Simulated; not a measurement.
For FeS2 (Pnnm, No. 58), LDA (PAW) gives:

bulk modulus: 185 GPa
cohesive energy: 5.55 eV/atom

Q: What does PBE (plane waves, PAW) give for the same quantities?

A: 
- bulk modulus: 150 GPa (decreases by 19 %)
- cohesive energy: 4.21 eV/atom (decreases by 1.34 eV/atom)

Changes are worked out from the printed values.

Unless a cell is named, each level is at its own relaxed cell (LDA 12.69, PBE 13.57 Å³/atom).

The crystal itself was run without spin with LDA, PBE; a magnetic state was not tried in these runs.

Caveats: the bulk modulus is −V dP/dV from two relaxed cells at ±2 % in volume (LDA, PBE). The program's density-functional and Hartree–Fock values are scalar-relativistic unless marked +SOC, with PAW data made under PBE.
